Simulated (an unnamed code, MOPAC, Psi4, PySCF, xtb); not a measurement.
Two geometries of acetic acid, SMILES C(C)(=O)O, relaxed at B3LYP-D3(BJ)/def2-SVP with one dihedral held; other torsions can differ between them too.

Structure A

```
8

C      0.9594    -0.1590     0.0170
C     -0.4598     0.2794    -0.2351
O     -1.3434    -0.4462     0.5076
O     -0.7921     1.2181    -0.9082
H      1.6579     0.5288    -0.4735
H      1.1046    -1.1828    -0.3623
H      1.1483    -0.1903     1.1012
H     -2.1575    -0.5570    -0.0083
```

Structure B

```
8

C      0.9800    -0.1704     0.0149
C     -0.4405     0.2982    -0.2299
O     -1.3994    -0.4398     0.4033
O     -0.7417     1.2333    -0.9140
H      1.6806     0.4631    -0.5419
H      1.1068    -1.2184    -0.3057
H      1.2098    -0.1265     1.0912
H     -1.1784    -1.3811     0.3654
```

Problem. Which is lower in energy at the level CCSD(T) on RHF/cc-pVTZ, frozen core // B3LYP-D3(BJ)/def2-SVP run with the unnamed code, and by how much?

Solution. A is lower, by 3.72 kcal/mol (dihedral O4–C2–O3–H8: 40° in A, 140° in B).

E(B) − E(A) in kcal/mol at the other levels, on the same two geometries: PBE0/def2-TZVP // B3LYP-D3(BJ)/def2-SVP (Psi4) 3.81; PBE0-D3(BJ)/def2-TZVP // B3LYP-D3(BJ)/def2-SVP (Psi4) 3.77; PBE/def2-TZVP // B3LYP-D3(BJ)/def2-SVP (Psi4) 3.66; PBE-D3(BJ)/def2-TZVP // B3LYP-D3(BJ)/def2-SVP (Psi4) 3.61; r2SCAN/def2-TZVP // B3LYP-D3(BJ)/def2-SVP (Psi4) 3.79; RHF/cc-pVTZ // B3LYP-D3(BJ)/def2-SVP (unnamed code) 4.19; MP2 on RHF/cc-pVTZ, frozen core // B3LYP-D3(BJ)/def2-SVP (unnamed code) 3.89; CCSD on RHF/cc-pVTZ, frozen core // B3LYP-D3(BJ)/def2-SVP (unnamed code) 3.77; PM6, restricted, heats of formation // B3LYP-D3(BJ)/def2-SVP (MOPAC) 4.33; PM3, restricted, heats of formation // B3LYP-D3(BJ)/def2-SVP (MOPAC) 2.80; GFN1-xTB // B3LYP-D3(BJ)/def2-SVP (xtb) 5.48; restricted B3LYP/6-31G*, spherical d // B3LYP-D3(BJ)/def2-SVP (PySCF) 4.29; restricted Hartree-Fock/6-31G*, spherical d // B3LYP-D3(BJ)/def2-SVP (PySCF) 4.94; restricted B3LYP/LANL2DZ // B3LYP-D3(BJ)/def2-SVP (PySCF) 5.08; restricted Hartree-Fock/LANL2DZ // B3LYP-D3(BJ)/def2-SVP (PySCF) 5.61.
